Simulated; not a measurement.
Molecular dynamics, step by step

C$_{5}$H$_{12}$Cl (SMILES [Cl-].CC(C)(C)C) (charge -1), singlet, PBE0-D4/def2-SVPD. Settings (timestep in fs, temperature in K; T counts 48 degrees of freedom):

```yaml
hamiltonian: {xc: pbe0, dispersion: d4}
md: {n_steps: 80, timestep: 0.5, temperature: 500, ensemble: nve, seed: 985, initial_velocities: maxwell_boltzmann}
```

Start (the SMILES describes the start alone):

Cl1  (1.100, -2.431, -2.615)
C2  (0.054, 0.852, -1.188)
C3  (-0.068, 0.151, 0.162)
C4  (-0.517, 1.144, 1.229)
C5  (1.288, -0.442, 0.535)
C6  (-1.084, -0.982, 0.039)
H7  (-0.908, 1.281, -1.493)
H8  (0.786, 1.667, -1.139)
H9  (0.377, 0.133, -1.949)
H10  (-0.610, 0.656, 2.206)
H11  (-1.490, 1.580, 0.977)
H12  (0.202, 1.964, 1.331)
H13  (1.234, -0.964, 1.497)
H14  (2.047, 0.345, 0.621)
H15  (1.603, -1.153, -0.236)
H16  (-1.189, -1.516, 0.991)
H17  (-0.755, -1.690, -0.728)
H18  (-2.070, -0.592, -0.239)
(Å)

| step | time (fs) | potential energy less the start (meV) | kinetic energy (meV) | T (K) |
| --- | --- | --- | --- | --- |
| 0 | 0.00 | 0.0 | 1034.1 | 500 |
| 5 | 2.50 | 586.1 | 459.6 | 222 |
| 10 | 5.00 | 313.4 | 722.8 | 350 |
| 15 | 7.50 | 783.1 | 260.9 | 126 |
| 20 | 10.00 | 332.4 | 705.6 | 341 |
| 25 | 12.50 | 500.2 | 541.2 | 262 |
| 30 | 15.00 | 401.7 | 635.3 | 307 |
| 35 | 17.50 | 631.5 | 409.8 | 198 |
| 40 | 20.00 | 685.4 | 356.9 | 173 |
| 45 | 22.50 | 385.9 | 649.7 | 314 |
| 50 | 25.00 | 759.1 | 284.0 | 137 |
| 55 | 27.50 | 526.4 | 511.4 | 247 |
| 60 | 30.00 | 874.5 | 169.8 | 82 |
| 65 | 32.50 | 312.3 | 723.6 | 350 |
| 70 | 35.00 | 651.9 | 392.6 | 190 |
| 75 | 37.50 | 318.3 | 717.5 | 347 |
| 80 | 40.00 | 730.3 | 313.1 | 151 |

Step 65, positions (Å) and forces (eV/Å):

| atom | x | y | z | Fx | Fy | Fz |
| --- | --- | --- | --- | --- | --- | --- |
| Cl1 | 1.138 | -2.404 | -2.607 | -0.055 | -0.033 | -0.019 |
| C2 | 0.077 | 0.855 | -1.205 | -0.265 | -0.431 | -0.343 |
| C3 | -0.084 | 0.124 | 0.168 | 0.627 | 1.874 | -0.532 |
| C4 | -0.552 | 1.190 | 1.218 | -0.191 | -0.731 | 0.080 |
| C5 | 1.286 | -0.535 | 0.440 | -0.708 | -0.247 | 0.315 |
| C6 | -1.134 | -0.966 | 0.132 | -0.196 | -0.374 | 0.616 |
| H7 | -0.774 | 1.565 | -1.399 | 0.432 | -0.580 | 0.002 |
| H8 | 1.028 | 1.457 | -1.250 | -0.704 | -0.463 | 0.156 |
| H9 | 0.137 | 0.050 | -1.998 | 0.006 | 0.833 | 0.441 |
| H10 | -0.639 | 0.714 | 2.208 | 0.270 | 0.031 | 0.167 |
| H11 | -1.593 | 1.529 | 1.019 | 0.385 | -0.073 | -0.312 |
| H12 | 0.071 | 2.093 | 1.313 | 0.204 | -0.183 | -0.149 |
| H13 | 1.331 | -0.886 | 1.480 | 0.159 | -0.073 | 0.135 |
| H14 | 2.175 | 0.059 | 0.204 | -0.101 | 0.446 | 0.151 |
| H15 | 1.343 | -1.398 | -0.235 | 0.118 | -0.191 | -0.066 |
| H16 | -1.110 | -1.497 | 1.110 | -0.038 | 0.040 | -0.275 |
| H17 | -0.958 | -1.708 | -0.652 | 0.190 | -0.012 | -0.205 |
| H18 | -2.152 | -0.570 | 0.035 | -0.132 | 0.165 | -0.165 |

Last step (80):

```csv
atom,x (Å),y (Å),z (Å)
Cl1,1.1445,-2.3993,-2.6055
C2,0.0394,0.8405,-1.2052
C3,-0.0954,0.1422,0.1574
C4,-0.4965,1.1597,1.2148
C5,1.2663,-0.5478,0.4638
C6,-1.1600,-0.9503,0.1478
H7,-0.8290,1.5039,-1.4925
H8,1.0128,1.4226,-1.1464
H9,0.1638,0.1230,-2.1405
H10,-0.5311,0.7688,2.2211
H11,-1.5784,1.5410,0.8641
H12,0.1561,2.0115,1.2537
H13,1.4249,-0.9453,1.4992
H14,2.0156,0.2322,0.2934
H15,1.3890,-1.4283,-0.2124
H16,-1.0792,-1.4897,1.0612
H17,-0.8618,-1.7113,-0.7030
H18,-2.1869,-0.5151,-0.0085
```

The run took 2.7 min on 2 CPU threads of an AMD EPYC 7R13 and a share of one NVIDIA H100 (shared host), with 1.1 GiB of host memory at its peak.
